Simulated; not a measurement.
Program: an electronic-structure code.

input.yaml

```yaml
crystal:
  periodic: [false, false, false]
  atoms:
    - { symbol: C, position_ang: [-1.26923, 0.67177, -1.01146] }
    - { symbol: Si, position_ang: [0.41898, 0.68812, -0.33565] }
    - { symbol: Al, position_ang: [0.45613, -1.12811, 1.22125] }
    - { symbol: H, position_ang: [-1.59925, -0.33296, -1.3155] }
    - { symbol: H, position_ang: [-1.47019, 1.36242, -1.84269] }
    - { symbol: H, position_ang: [0.65329, 1.98371, 0.43288] }
    - { symbol: H, position_ang: [1.84432, 0.68573, -1.02524] }
    - { symbol: H, position_ang: [0.30612, -2.73118, 1.04122] }
    - { symbol: H, position_ang: [0.65983, -1.1995, 2.8352] }
total_charge: -1
basis:
  gaussian: { orbitals: def2-SVP }
hamiltonian:
  xc: bhlyp
  dispersion: d4
relax:
  f_tol: 0.015
  max_steps: 40
```

Launched with:

```bash
$ dft run input.yaml --threads 1 --pin off --max-ram 2048MiB --backend cpu --events-out ev --progress --plain --runs-dir out
```

**Question.** What happens?

**Answer.** The program refused the input.

```
Error: YAML parse error: error: line 17 column 7: hamiltonian.xc: unknown variant `bhlyp`, expected one of `lda`, `lda-pw`, `pw92`, `pbe`, `pbesol`, `rpbe`, `revpbe`, `blyp`, `pbe0`, `revpbe0`, `b3lyp`, `b3lyp5`, `hse06`, `wpbeh`, `hiss`, `lc_wpbe`, `cam_b3lyp`, `hf`, `r2scan`, `r2scanh`, `r2scan0`, `r2scan50`
  --> <input>:17:7
   |
15 |   gaussian: { orbitals: def2-SVP }
16 | hamiltonian:
17 |   xc: bhlyp
   |       ^ hamiltonian.xc: unknown variant `bhlyp`, expected one of `lda`, `lda-pw`, `pw92`, `pbe`, `pbesol`, `rpbe`, `revpbe`, `blyp`, `pbe0`, `revpbe0`, `b3lyp`, `b3lyp5`, `hse06`, `wpbeh`, `hiss`, `lc_wpbe`, `cam_b3lyp`, `hf`, `r2scan`, `r2scanh`, `r2scan0`, `r2scan50`
18 |   dispersion: d4
19 | relax:
```

Time and hardware: the BHLYP-D4/def2-SVP relaxation behind this (9 atoms in its input) lasted 0.01 s of wall time on one thread of Arm Neoverse V2. The host was shared, so the time is rough. The program was a development build.
